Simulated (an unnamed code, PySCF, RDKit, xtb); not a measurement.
# C2H: from the formula to a structure, part 2 of 2

Only the formula C2H is given (odd number of electrons). Aim: find the structure of lowest free energy at 298.15 K, then its properties.

xtb, the unnamed code and PySCF; isolated molecules. Earlier steps stand in the parts before.

**14. The cation at the same geometry (PBE0/def2-TZVPD)**

Input file input.yaml:

```yaml
basis:
  gaussian: {orbitals: def2-TZVPD}
crystal:
  periodic: [false, false, false]
  atoms:
    - {symbol: C, position_ang: [0.000000, 0.000000, -1.157280]}
    - {symbol: C, position_ang: [0.000000, 0.000000, 0.046047]}
    - {symbol: H, position_ang: [0.000000, 0.000000, 1.111233]}
total_charge: 1
magnetization: {spin_polarized: false}
hamiltonian: {xc: pbe0}
```

Started as:

```sh
$ dft run input.yaml --threads 1 --pin off --max-ram 2610MiB --events-out events.jsonl --progress --plain --runs-dir runs
```

Log:

```text
Warning: RAYON_NUM_THREADS=1 ignored (pool sized by the plan → 1); use --threads N
Functional definition: PBE0
  name "PBE0"
  parameter a = 0.25
  parameter kappa = 0.804
  parameter beta = 0.06672455060314922
  exchange = (1 - a)*pbe_x(kappa = kappa, mu = beta*pi^2/3) + a*exact_x
  correlation = pbe_c(beta = beta)
399 factors; their error is unknown
mean field evaluation 1: about -2058.1730 eV, gradient 6.7e1 eV
mean field evaluation 2: about -1999.3216 eV, gradient 1.5e2 eV
mean field evaluation 4: about -2067.9595 eV, gradient 6.0e0 eV
mean field evaluation 8: about -2068.0344 eV, gradient 2.9e-1 eV
mean field evaluation 16: about -2068.1555 eV, gradient 3.7e0 eV
mean field evaluation 32: about -2067.8667 eV, gradient 3.9e0 eV
mean field -2068.67820325 eV, -76.0225217690 hartree, gradient 1.8e-5 eV, S^2 0.000000; 5 other end points of the search recorded, 0 dependent functions left out
reference -2068.67822326 eV, -76.0225225045 hartree; 6, 6 occupied and 77, 77 virtual orbitals, 399 factors
Total energy: -2068.67822326 eV, -76.0225225045 hartree
```

Wall time 4.8 s (1 thread of Intel Xeon Platinum 8259CL at 2.50GHz (Skylake/Cascade Lake), shared host).

Difference from the parent: 13.98 eV. Only this spin of the product was run; a higher spin can lie lower.

**15. The anion at the same geometry (PBE0/def2-TZVPD)**

Input file input.yaml:

```yaml
crystal:
  periodic: [false, false, false]
  atoms:
    - {symbol: C, position_ang: [0.000000, 0.000000, -1.157280]}
    - {symbol: C, position_ang: [0.000000, 0.000000, 0.046047]}
    - {symbol: H, position_ang: [0.000000, 0.000000, 1.111233]}
basis:
  gaussian: {orbitals: def2-TZVPD}
total_charge: -1
hamiltonian: {xc: pbe0}
scf: {lower_state_search: off}
```

Started as:

```sh
$ dft run input.yaml --threads 1 --pin off --max-ram 2610MiB --events-out events.jsonl --progress --plain --runs-dir runs
```

Log, shortened:

```text
Warning: RAYON_NUM_THREADS=1 ignored (pool sized by the plan → 1); use --threads N
[... 2 set-up lines as earlier in the session ...]
[...]
399 factors; their error is unknown
[...]
mean field -2085.45906722 eV, -76.6392071455 hartree, gradient 1.8e-6 eV, S^2 0.000000; 0 other end points of the search recorded, 0 dependent functions left out
reference -2085.45909103 eV, -76.6392080205 hartree; 7, 7 occupied and 76, 76 virtual orbitals, 399 factors
Total energy: -2085.45909103 eV, -76.6392080205 hartree
Checks for a lower state left out: stability, starts, cluster_reference, orbital_swaps, neighbouring_geometries, increment
```

It took 0.83 s on 1 thread of Intel Xeon Platinum 8259CL at 2.50GHz (Skylake/Cascade Lake), shared host.

Parent less the species with the added electron: 2.80 eV.

**16. Polarisability (PBE0/def2-SVPD)**

Input file input.py:

```python
import numpy
from pyscf import gto, dft
from pyscf.prop.polarizability import uks

molecule = gto.M(
    atom='''
C        0.000000       0.000000      -1.157280
C        0.000000       0.000000       0.046047
H        0.000000       0.000000       1.111233
''',
    basis='def2-svpd',
    spin=1,
    verbose=3,
    max_memory=1860,
)

myscf = dft.UKS(molecule, xc='pbe0')
myscf = myscf.density_fit(auxbasis='def2-universal-jkfit')
myscf.max_cycle = 100
myscf.grids.level = 3
myscf.kernel()
if not myscf.converged:
    myscf = myscf.newton().run(myscf.mo_coeff, myscf.mo_occ)

etot = myscf.e_tot
print('Final energy', etot)
pol = uks.Polarizability(myscf)
alpha = pol.polarizability()
print('isotropic polarizability %.4f bohr^3' % (numpy.trace(alpha) / 3))
alpha_w = pol.polarizability_with_freq(freq=0.0773)
```

Started as:

```sh
$ OMP_NUM_THREADS=1 python input.py
```

Log:

```text
WARN: HOMO -0.318705613210912 >= LUMO -0.318705613210912

converged SCF energy = -76.452565459988  <S^2> = 0.78897842  2S+1 = 2.0386058
Final energy -76.45256545998802
isotropic polarizability 22.0152 bohr^3
```

Hardware: 1 thread of Intel Xeon Platinum 8259CL at 2.50GHz (Skylake/Cascade Lake), shared host.

**17. The quartet at the same geometry (PBE0/def2-TZVPD)**

Input file input.yaml:

```yaml
basis:
  gaussian:
    orbitals: def2-TZVPD
crystal:
  periodic: [false, false, false]
  atoms:
    - {symbol: C, position_ang: [0.000000, 0.000000, -1.157280]}
    - {symbol: C, position_ang: [0.000000, 0.000000, 0.046047]}
    - {symbol: H, position_ang: [0.000000, 0.000000, 1.111233]}
magnetization:
  spin_polarized: true
  initial_magnetization: 3
hamiltonian:
  xc: pbe0
```

Started as:

```sh
$ dft run input.yaml --threads 1 --pin off --max-ram 2610MiB --events-out events.jsonl --progress --plain --runs-dir runs
```

Log, shortened:

```text
Warning: RAYON_NUM_THREADS=1 ignored (pool sized by the plan → 1); use --threads N
[... 7 set-up lines as earlier in the session ...]
399 factors; their error is unknown
mean field evaluation 1: about -2073.8407 eV, gradient 2.4e1 eV
mean field evaluation 2: about -2073.8818 eV, gradient 2.3e1 eV
mean field evaluation 4: about -2076.6118 eV, gradient 1.4e0 eV
mean field evaluation 8: about -2076.6238 eV, gradient 2.4e-1 eV
mean field evaluation 16: about -2076.9491 eV, gradient 1.3e0 eV
mean field evaluation 32: about -2076.6240 eV, gradient 1.9e-5 eV
mean field -2077.39674376 eV, -76.3429222231 hartree, gradient 1.0e-5 eV, S^2 3.767156; 4 other end points of the search recorded, 0 dependent functions left out
reference -2077.39676661 eV, -76.3429230628 hartree; 8, 5 occupied and 75, 78 virtual orbitals, 399 factors
Total energy: -2077.39676661 eV, -76.3429230628 hartree
```

Wall time 6.6 s (1 thread of Intel Xeon Platinum 8259CL at 2.50GHz (Skylake/Cascade Lake), shared host).

It lies 5.26 eV above the doublet.

**18. Stability of the SCF solution (PBE0/def2-SVP)**

Input file input.py:

```python
# [C]#C
from pyscf import gto, dft

molecule = gto.Mole()
molecule.atom = 'C 0.000000 0.000000 -1.157280; C 0.000000 0.000000 0.046047; H 0.000000 0.000000 1.111233'
molecule.verbose = 3
molecule.basis = 'def2-svp'
molecule.spin = 1
molecule.max_memory = 1860
molecule.charge = 0
molecule.build()

ks = dft.UKS(molecule)
ks.xc = 'pbe0'
ks = ks.density_fit(auxbasis='def2-universal-jkfit')
ks.grids.level = 3
ks.max_cycle = 100
ks.kernel()
if not ks.converged:
    ks = ks.newton().run(ks.mo_coeff, ks.mo_occ)

e_final = ks.e_tot
print(f'total energy: {e_final:.8f} hartree')
mo_i, mo_e, stable_i, stable_e = ks.stability(internal=True, external=True, return_status=True)
print('stable: internal', stable_i, 'external', stable_e)
```

Started as:

```sh
$ OMP_NUM_THREADS=1 python input.py
```

Log:

```text
WARN: HOMO -0.318648275138708 >= LUMO -0.318648275138708

converged SCF energy = -76.4501695070392  <S^2> = 0.78945836  2S+1 = 2.0390766
total energy: -76.45016951 hartree
<class 'pyscf.df.df_jk.DFUKS'> wavefunction is stable in the internal stability analysis
<class 'pyscf.df.df_jk.DFUKS'> wavefunction is stable in the real -> complex stability analysis
<class 'pyscf.df.df_jk.DFUKS'> wavefunction has an UHF/UKS -> GHF/GKS instability
stable: internal True external False
```

The stability test raises a flag; for an open shell a flag towards a general spinor solution can be the free rotation of the spin.

**19. Outcome**

This closing draws on all 2 parts.

```
                                                      quantity                                                                  value
                                        lowest structure found                                                    [C]#C, doublet, C∞v
                                                        funnel  3 starts, 1 minima at GFN2-xTB, 1 screening runs, 1 relaxed, 1 ranked
harmonic wavenumbers, lowest and highest (r2SCAN-D4/def2-TZVP)                                                      389 and 3458 cm⁻¹
                           rotational constants, same geometry                                                             1.481 cm⁻¹
                               dipole moment (PBE0/def2-TZVPD)                                                                 0.77 D
          HOMO energy (highest over α and β) (PBE0/def2-TZVPD)                                                               -8.60 eV
           LUMO energy (lowest over α and β) (PBE0/def2-TZVPD)                                                               -4.82 eV
                    lowest excitation (TD-CAM-B3LYP/def2-SVPD)                                                    0.88 eV (f = 0.001)
            vertical ionisation energy (to the singlet cation)                                                               13.98 eV
                                    vertical electron affinity                                                                2.80 eV
                                 vertical quartet less doublet                                                               +5.26 eV
```

**Reading.** The lowest structure found is `[C]#C`. A large T1 diagnostic among the finalists warns that one reference determinant may not suffice. It concerns: the winner. The stability test raises a flag; for an open shell a flag towards a general spinor solution can be the free rotation of the spin. The search is not exhaustive (a finite list of starts, one conformer a finalist), so a lower isomer can't be ruled out.
